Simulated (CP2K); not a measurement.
# C3H6O2 (methyl acetate): PBE/TZV2P-MOLOPT-PBE-GTH (core potential)

Aim: the energy change on altering one bond length of C3H6O2 (methyl acetate) at PBE/TZV2P-MOLOPT-PBE-GTH (core potential), from 2 runs. 

Program for the calculation: CP2K 2026.2.

### Step 1. Starting point

C3H6O2: 11 atoms, total charge 0, spin state singlet. As SMILES, `COC(C)=O`. Geometry: relaxed at PBE0-D4/def2-TZVP. This is one conformer, not always the lowest.

Bond lengths: C1–O2 1.423 Å, O2–C3 1.341 Å, C3–C4 1.498 Å, C3–O5 1.201 Å, C1–H6 1.091 Å, C1–H7 1.091 Å, C1–H8 1.088 Å, C4–H9 1.092 Å, C4–H10 1.087 Å, C4–H11 1.092 Å. Some angles: C1–O2–C3 115.2°, O2–C3–C4 111.1°, O2–C3–O5 123.3°, C4–C3–O5 125.6°, O2–C1–H6 110.7°, O2–C1–H7 110.7°, O2–C1–H8 105.9°, C3–C4–H9 109.9°, C3–C4–H10 109.5°, C3–C4–H11 109.9°.

### Step 2. The energy at PBE/TZV2P-MOLOPT-PBE-GTH (core potential)

Input file gas.inp:

```
&GLOBAL
  PROJECT_NAME gas
  RUN_TYPE ENERGY
  PRINT_LEVEL MEDIUM
&END GLOBAL
&FORCE_EVAL
  METHOD Quickstep
  &DFT
    BASIS_SET_FILE_NAME BASIS_MOLOPT_UZH
    POTENTIAL_FILE_NAME POTENTIAL_UZH
    CHARGE 0
    MULTIPLICITY 1
    &QS
      METHOD GPW
      EPS_DEFAULT 1.0E-10
    &END QS
    &MGRID
      CUTOFF 400
      REL_CUTOFF 50
      NGRIDS 4
    &END MGRID
    &POISSON
      PERIODIC NONE
      POISSON_SOLVER MULTIPOLE
    &END POISSON
    &SCF
      SCF_GUESS ATOMIC
      EPS_SCF 1.0E-06
      MAX_SCF 50
      &OT ON
        MINIMIZER CG
        PRECONDITIONER FULL_SINGLE_INVERSE
      &END OT
      &OUTER_SCF
        EPS_SCF 1.0E-06
        MAX_SCF 5
      &END OUTER_SCF
    &END SCF
    &XC
      &XC_FUNCTIONAL PBE
      &END XC_FUNCTIONAL
    &END XC
    &PRINT
      &MOMENTS
        PERIODIC F
        REFERENCE COM
        MAX_MOMENT 1
      &END MOMENTS
      &MO_CUBES
        NLUMO 5
        NHOMO -1
        WRITE_CUBE F
      &END MO_CUBES
      &HIRSHFELD OFF
      &END HIRSHFELD
    &END PRINT
  &END DFT
  &SUBSYS
    &CELL
      ABC [angstrom] 11.6 10.7 9.2
      PERIODIC NONE
    &END CELL
    &COORD
      C     -1.440600     0.996700     0.557900
      O     -0.644700    -0.165700     0.353700
      C      0.525400     0.044800    -0.267200
      C      1.284800    -1.235300    -0.432100
      O      0.892500     1.128500    -0.632400
      H     -0.908700     1.724200     1.172600
      H     -1.693000     1.462600    -0.395700
      H     -2.340700     0.656000     1.064800
      H      1.477000    -1.681300     0.545500
      H      2.223600    -1.037600    -0.942800
      H      0.689800    -1.949800    -1.003900
    &END COORD
    &TOPOLOGY
      &CENTER_COORDINATES
      &END CENTER_COORDINATES
    &END TOPOLOGY
    &KIND C
      BASIS_SET TZV2P-MOLOPT-PBE-GTH-q4
      POTENTIAL GTH-PBE-q4
    &END KIND
    &KIND O
      BASIS_SET TZV2P-MOLOPT-PBE-GTH-q6
      POTENTIAL GTH-PBE-q6
    &END KIND
    &KIND H
      BASIS_SET TZV2P-MOLOPT-PBE-GTH-q1
      POTENTIAL GTH-PBE-q1
    &END KIND
  &END SUBSYS
&END FORCE_EVAL
```

Run with:

```console
OMP_NUM_THREADS=1 cp2k.psmp -i gas.inp -o gas.out
```

Log:

```text
CP2K| version string:                                       CP2K version 2026.2
[...]
 GLOBAL| Method name                                                        CP2K
[...]
 GLOBAL| Run type                                                         ENERGY
[...]
 DFT| Spin restricted Kohn-Sham (RKS) calculation                            RKS
 DFT| Multiplicity                                                             1
[...]
 DFT| Charge                                                                   0
[...]
 FUNCTIONAL| PBE:
 QS| Method:                                                                 GPW
[...]
 QS| Density cutoff [a.u.]:                                                200.0
[...]
 QS| Relative density cutoff [a.u.]:                                        25.0
[...]
                             - Atoms:                                         11
[...]
                             - Spherical basis functions:                    229
[...]
 Number of electrons:                                                         30
[...]
     1 OT CG       0.80E-01    1.6     0.10070410       -50.0560188700 -5.01E+01
[...]
    25 OT CG       0.81E-01    1.8     0.00000070       -52.6905877141 -1.71E-10
  *** SCF run converged in    25 steps ***
[...]
  Overlap energy of the core charge distribution:               0.00000254718071
  Self energy of the core charge distribution:               -131.51630383475808
  Core Hamiltonian energy:                                     39.42001617889732
  Hartree energy:                                              53.83005285271960
  Exchange-correlation energy:                                -14.42435545812641
  Total energy:                                               -52.69058771408685
[...]
                     Mulliken Population Analysis
 #  Atom  Element  Kind  Atomic population                           Net charge
       1     C        1          3.713885                              0.286115
       2     O        2          6.472475                             -0.472475
       3     C        1          3.066243                              0.933757
       4     C        1          3.917013                              0.082987
       5     O        2          6.716656                             -0.716656
       6     H        3          1.010756                             -0.010756
       7     H        3          1.010669                             -0.010669
       8     H        3          0.994423                              0.005577
       9     H        3          1.029702                             -0.029702
      10     H        3          1.038263                             -0.038263
      11     H        3          1.029916                             -0.029916
 # Total charge                             30.000000                  0.000000
[...]
  Dipole moment [Debye]
    X= -0.1017906E+01 Y= -0.1379720E+01 Z=  0.7443171E+00  Total=      1.8691624
[...]
 HOMO - LUMO gap [eV] :    5.531716
 ENERGY| Total FORCE_EVAL ( QS ) energy [hartree]            -52.690587714086845
[...]
```

It took 71 s on 1 thread of Arm Neoverse V1, shared host; peak memory 0.94 GiB.

### Step 3. The distorted shape, same level

Input file qs.inp:

```
&GLOBAL
    PROJECT_NAME qs
    RUN_TYPE ENERGY
    PRINT_LEVEL MEDIUM
&END GLOBAL
&FORCE_EVAL
    METHOD Quickstep
    &DFT
        BASIS_SET_FILE_NAME BASIS_MOLOPT_UZH
        POTENTIAL_FILE_NAME POTENTIAL_UZH
        &QS
            METHOD GPW
            EPS_DEFAULT 1.0E-10
        &END QS
        &MGRID
            CUTOFF 400
            REL_CUTOFF 50
            NGRIDS 4
        &END MGRID
        &POISSON
            PERIODIC NONE
            POISSON_SOLVER MULTIPOLE
        &END POISSON
        &SCF
            SCF_GUESS ATOMIC
            EPS_SCF 1.0E-06
            MAX_SCF 50
            &OT
                MINIMIZER CG
                PRECONDITIONER FULL_ALL
            &END OT
            &OUTER_SCF
                EPS_SCF 1.0E-06
                MAX_SCF 10
            &END OUTER_SCF
        &END SCF
        &XC
            &XC_FUNCTIONAL PBE
            &END XC_FUNCTIONAL
        &END XC
        &PRINT
            &MOMENTS
                PERIODIC F
                REFERENCE COM
                MAX_MOMENT 1
            &END MOMENTS
            &MO_CUBES
                NLUMO 3
                NHOMO -1
                WRITE_CUBE F
            &END MO_CUBES
            &HIRSHFELD OFF
            &END HIRSHFELD
        &END PRINT
    &END DFT
    &SUBSYS
        &CELL
            ABC 11.6 11.3 9.7
            PERIODIC NONE
        &END CELL
        &COORD
            C     -1.866123     0.414695     0.066136
            O     -1.070223    -0.747705    -0.138064
            C      0.099877    -0.537205    -0.758964
            C      0.859277    -1.817305    -0.923864
            O      0.466977     0.546495    -1.124164
            H     -0.908700     1.724200     1.172600
            H     -2.118523     0.880595    -0.887464
            H     -2.766223     0.073995     0.573036
            H      1.051477    -2.263305     0.053736
            H      1.798077    -1.619605    -1.434564
            H      0.264277    -2.531805    -1.495664
        &END COORD
        &TOPOLOGY
            &CENTER_COORDINATES
            &END CENTER_COORDINATES
        &END TOPOLOGY
        &KIND C
            BASIS_SET TZV2P-MOLOPT-PBE-GTH-q4
            POTENTIAL GTH-PBE-q4
        &END KIND
        &KIND O
            BASIS_SET TZV2P-MOLOPT-PBE-GTH-q6
            POTENTIAL GTH-PBE-q6
        &END KIND
        &KIND H
            BASIS_SET TZV2P-MOLOPT-PBE-GTH-q1
            POTENTIAL GTH-PBE-q1
        &END KIND
    &END SUBSYS
&END FORCE_EVAL
```

Run with:

```console
OMP_NUM_THREADS=1 cp2k.psmp -i qs.inp > qs.out 2>&1
```

Log, cut to the lines that bear on the results:

```text
CP2K| version string:                                       CP2K version 2026.2
[...]
 GLOBAL| Method name                                                        CP2K
[...]
 GLOBAL| Run type                                                         ENERGY
[...]
 DFT| Spin restricted Kohn-Sham (RKS) calculation                            RKS
 DFT| Multiplicity                                                             1
[...]
 DFT| Charge                                                                   0
[...]
 FUNCTIONAL| PBE:
 QS| Method:                                                                 GPW
[...]
 QS| Density cutoff [a.u.]:                                                200.0
[...]
 QS| Relative density cutoff [a.u.]:                                        25.0
[...]
                             - Atoms:                                         11
[...]
                             - Spherical basis functions:                    229
[...]
 Number of electrons:                                                         30
[...]
     1 OT CG       0.15E+00    1.6     0.10054435       -49.8968806808 -4.99E+01
[...]
    24 OT CG       0.65E-01    1.7     0.00000077       -52.5746004815 -2.33E-10
  *** SCF run converged in    24 steps ***
[...]
  Overlap energy of the core charge distribution:               0.00000223317439
  Self energy of the core charge distribution:               -131.51630383475808
  Core Hamiltonian energy:                                     39.01859750582796
  Hartree energy:                                              54.17005753494093
  Exchange-correlation energy:                                -14.24695392065127
  Total energy:                                               -52.57460048146606
[...]
                     Mulliken Population Analysis
 #  Atom  Element  Kind  Atomic population                           Net charge
       1     C        1          3.802588                              0.197412
       2     O        2          6.476232                             -0.476232
       3     C        1          3.053155                              0.946845
       4     C        1          3.915795                              0.084205
[...]
  Dipole moment [Debye]
    X= -0.9888046E+00 Y= -0.2192083E+01 Z=  0.1373897E-01  Total=      2.4048179
[...]
 HOMO - LUMO gap [eV] :    3.675051
 ENERGY| Total FORCE_EVAL ( QS ) energy [hartree]            -52.574600481466064
[...]
```

Wall time 67 s (1 thread of Arm Neoverse V1, shared host); peak memory 0.93 GiB.

### Step 4. What came out

Level: PBE/TZV2P-MOLOPT-PBE-GTH (core potential).

| quantity | value |
| --- | --- |
| first shape: total energy | -52.69059 Eh |
| first shape: dipole moment | 1.87 D |
| first shape: HOMO energy | -6.27 eV |
| first shape: LUMO energy | -0.74 eV |
| first shape: HOMO–LUMO gap | 5.53 eV |
| distorted shape: total energy | -52.57460 Eh |
| distorted shape: dipole moment | 2.40 D |
| distorted shape: HOMO energy | -6.40 eV |
| distorted shape: LUMO energy | -2.73 eV |
| distorted shape: HOMO–LUMO gap | 3.68 eV |
| energy change with the C1–H6 bond stretched from 1.091 to 1.964 Å | 3.156 eV |

In words: One bond (distorted shape) is far stretched, which a spin-restricted single reference describes badly; a broken-symmetry solution may lie lower. With the C1–H6 bond stretched from 1.091 to 1.964 Å the energy rises by 3.16 eV (305 kJ/mol). The first shape isn't relaxed at this level, so the change isn't measured from a minimum. A restricted reference can't describe the breaking bond well at this length.
